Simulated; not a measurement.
Basis-set extrapolation for C$_{2}$H$_{2}$ClNS (`N=C=C(S)Cl`) (PBE0-D4/def2-TZVP geometry, frozen core, the Gaussian-basis code of the program). Multiplicity 1, RHF reference.

```json
{"": "HF", "def2-TZVPP": "-988.386031", "def2-QZVPP": "-988.415606"}
{"": "MP2 correlation", "def2-TZVPP": "-0.867221", "def2-QZVPP": "-0.935880"}
{"": "CCSD(T) correlation", "def2-TZVPP": "-0.949525", "def2-QZVPP": "not run"}
```

Energies in hartree. Use E(X) = E(∞) + A·exp(−7.88·√X) for Hartree–Fock and E(X) = E(∞) + B·X^(−2.97) for correlation, with X = 3 and 4, and add CCSD(T) minus MP2 of the smaller set to the MP2 limit.

Task: What is the CCSD(T) energy at the basis-set limit?

Result: HF limit: -988.415606 + (-0.029575) × 0.13774 = -988.41968. MP2 limit: -0.935880 + (-0.068659) × 0.74074 = -0.98674. Higher-order term: -0.949525 − (-0.867221) = -0.08230. Total: -989.48872 hartree, 402.1 kJ/mol below CCSD(T)/def2-TZVPP.

Wall-clock times of runs on this molecule (7 atoms): PBE0-D4/def2-TZVPP single point, 4 s; PBE0-D4/def2-TZVP vibrational analysis, 2.4 min. They ran on 2 threads of Arm Neoverse V1. The hosts were shared with other jobs. The program was a development build.
